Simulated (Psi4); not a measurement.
**AlH2OF (SMILES OF.[AlH]) at SAPT0/def2-SVPD (density fitting, density fitting for correlation, fragments set)**

Wanted: the interaction energy of AlH2OF. 

The results are computed with Psi4 1.11.

10 further runs of the same task are left out: 10 set aside as unsound or not needed. Runs told in other sessions of the task aren't counted.

### 1 The system as given

The species is AlH2OF (5 atoms), meant as a singlet with charge 0. As SMILES, `OF.[AlH]`.

Bond lengths: O1–F2 1.386 Å, O1–H3 0.971 Å, Al4–H5 1.613 Å. Angles: F2–O1–H3 102.3°.

### 2 The interaction energy at SAPT0/def2-SVPD (density fitting, density fitting for correlation, fragments set)

Contents of input.in:

```
memory 1.6 GB

molecule dimer {
  0 1
  O      0.414430    -0.197140     0.208800
  F     -0.212000     1.020440    -0.004820
  H     -0.202430    -0.823300    -0.203980
  --
  0 1
  Al    -0.628160     0.406840    -3.223700
  H     -1.393160     1.298160    -2.117540
  symmetry c1
  no_reorient
  no_com
}

set globals {
  basis     def2-SVPD
  reference rhf
  scf_type  df
}

e_tot, wfn = energy("sapt0", return_wfn=True)
```

Command:

```sh
$ psi4 -n 1 input.in input.out
```

input.out:

```text
[...]
  Running in c1 symmetry.
[...]
  Nuclear repulsion =   78.055575081878402
[...]
  Multiplicity = 1
[...]
  Nalpha       = 16
  Nbeta        = 16
[...]
    Number of basis functions: 86
[...]
   @DF-RHF iter   1:  -416.93177879896996   -1.06813e+00   3.13509e-03 ADIIS/DIIS
[...]
   @DF-RHF iter   8:  -242.37411774162513   -7.50333e-12   5.51792e-09 DIIS
[...]
    Orbital Energies [Eh]
    ---------------------
    Doubly Occupied:
       1A    -58.465503     2A     -4.896589     3A     -3.209345
       4A     -3.209201     5A     -3.207256     6A     -0.501256
       7A     -0.286460
[...]
  @DF-RHF Final Energy:  -242.37411774162513
   => Energetics <=
    Nuclear Repulsion Energy =              4.2636857487696762
    One-Electron Energy =                -345.7243890595084963
    Two-Electron Energy =                  99.0865855691137085
    Total Energy =                       -242.3741177416251276
[...]
 Multipole Moments:
 ------------------------------------------------------------------------------------
     Multipole            Electronic (a.u.)      Nuclear  (a.u.)        Total (a.u.)
 ------------------------------------------------------------------------------------
 L = 1.  Multiply by 2.5417464519 to convert [e a0] to [Debye]
 Dipole X            :         18.0090117          -18.0643456           -0.0553339
 Dipole Y            :        -12.3821380           12.4477772            0.0656392
 Dipole Z            :         83.2811434          -83.1964021            0.0847413
 Magnitude           :                                                    0.1206293
[...]
    Electrostatics                 -0.34594855 [mEh]      -0.21708599 [kcal/mol]      -0.90828779 [kJ/mol]
[...]
    Exchange                        8.85265728 [mEh]       5.55512631 [kcal/mol]      23.24264849 [kJ/mol]
[...]
    Induction                      -1.34355690 [mEh]      -0.84309469 [kcal/mol]      -3.52750817 [kJ/mol]
[...]
    Dispersion                     -2.73670604 [mEh]      -1.71730897 [kcal/mol]      -7.18522072 [kJ/mol]
[...]
  Total HF                          7.16315183 [mEh]       4.49494563 [kcal/mol]      18.80685253 [kJ/mol]
  Total SAPT0                       4.42644578 [mEh]       2.77763666 [kcal/mol]      11.62163180 [kJ/mol]
[...]
Warning! sapt0 does not have an associated derived wavefunction. The returned wavefunction is the dimer SCF wavefunction.
[...]
```

Run time: 2.7 s. Hardware: 1 thread of INTEL XEON PLATINUM 8581C at 2.30GHz (Emerald Rapids), shared host; peak memory 0.23 GiB.

### 3 Summary of results

At SAPT0/def2-SVPD (density fitting, density fitting for correlation, fragments set):

```
          quantity         value
interaction energy  11.62 kJ/mol
```
